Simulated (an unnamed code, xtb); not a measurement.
# Two isomers of C3H6Cl2

Structure I is `CC(C)(Cl)Cl`, a singlet and structure II is `CCC(Cl)Cl`, a singlet. Both are isolated molecules in the gas phase, relaxed with PBE-D3(BJ)/def2-SVP; each stands in its lowest conformer found.

Which of the two would you expect CCSD(T)/def2-SVP + ΔMP2/def2-TZVPP electronic energies to favour?

Structure I; the calculation gives E(II) − E(I) = +3.7 kcal/mol.

How the difference moves with the method:

| level | geometry | E(II) − E(I) (kcal/mol) | departure from the last row (kcal/mol) | job, with rough time for the two |
| --- | --- | --- | --- | --- |
| GFN2-xTB | GFN2-xTB | +5.8 | +2.0 | optimisation |
| HF/STO-3G | GFN2-xTB | +2.7 | −1.0 | single point, 0.78 s |
| r2SCAN-D4/def2-SVP | GFN2-xTB | +3.9 | +0.2 | single point, 6.3 s |
| PBE-D3(BJ)/def2-SVP | PBE-D3(BJ)/def2-SVP | +2.8 | −0.9 | optimisation, 18 s |
| HF/def2-SVP | PBE-D3(BJ)/def2-SVP | +2.7 | −1.0 | part of the CCSD(T) run |
| MP2/def2-SVP | PBE-D3(BJ)/def2-SVP | +4.5 | +0.7 | part of the CCSD(T) run |
| CCSD(T)/def2-SVP | PBE-D3(BJ)/def2-SVP | +4.0 | +0.3 | single point |
| CCSD(T)/def2-SVP + ΔMP2/def2-TZVPP | PBE-D3(BJ)/def2-SVP | +3.7 |  | single point, 51 s |

As drawn, both hold the same kinds of bond in the same numbers. Structure I has 2 methyl groups, II 1.

None of the levels shown reverses the order. The largest departure from CCSD(T)/def2-SVP + ΔMP2/def2-TZVPP is that of GFN2-xTB, 2.0 kcal/mol. The last row adds to CCSD(T) the change of the MP2 difference between the two basis sets, here −0.3 kcal/mol.

With harmonic frequencies from PBE-D3(BJ)/def2-SVP (ideal gas, rigid rotor, one conformer each, 298.15 K, 1 atm): on the last row, ΔE + ΔZPE = +4.4, ΔH = +4.3, ΔG = +3.6 kcal/mol.

The correlated steps freeze 13 core orbitals. Programs: unnamed code, xtb 6.7.1; the last row on 2 threads of AMD EPYC 7R43 64-Core Processor (Zen 3) on a shared host.
